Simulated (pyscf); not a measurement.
:Si=PH [singlet] + hydrogen (H₂) → :HSi–PH₂ [singlet], an addition across a multiple bond or ene-type step (singlet surface; H–H broken, H–P, H–Si formed). Structures and frequencies: ωB97X-D3(BJ)/def2-SVP in PySCF. Energies in kcal/mol from the separated reactants.

Small-basis levels: PySCF, no dispersion term, spherical d functions. AM1 to PM7: differences of heats of formation from MOPAC, which are fitted to 298 K values and so differ in kind from electronic energies by zero-point and thermal terms. 

```
level                   barrier  reaction energy
----------------------  -------  ---------------
MP2/6-31G*                  [?]            -11.1
PBE/6-31G*                 14.8            -18.5
B3LYP/LANL2DZ               [?]            -23.0
B3LYP/def2-SVP             16.2            -18.8
AM1                        16.7            -21.7
PM6                        52.4            +18.2
PM7                        52.3             -9.1
ωB97M-D3(BJ)/def2-TZVP      [?]            -16.8
```

Question: Fill in the missing entries.

Answer: 
- MP2/6-31G*, barrier: 30.3
- B3LYP/LANL2DZ, barrier: 23.9
- ωB97M-D3(BJ)/def2-TZVP, barrier: 17.9

Against the last row the barrier runs from -3.1 (PBE/6-31G*) to +34.5 kcal/mol (PM6). ωB97M-D3(BJ)/def2-TZVP has limits of its own. At the saddle there is also a short H–Si contact that neither side keeps. :HSi–PH₂ [singlet] lies 11.4 kcal/mol over its isomer H₂Si=PH (electronic energy, ωB97M-D3(BJ)/def2-TZVP). One saddle was located; it need not be the lowest between these sides.
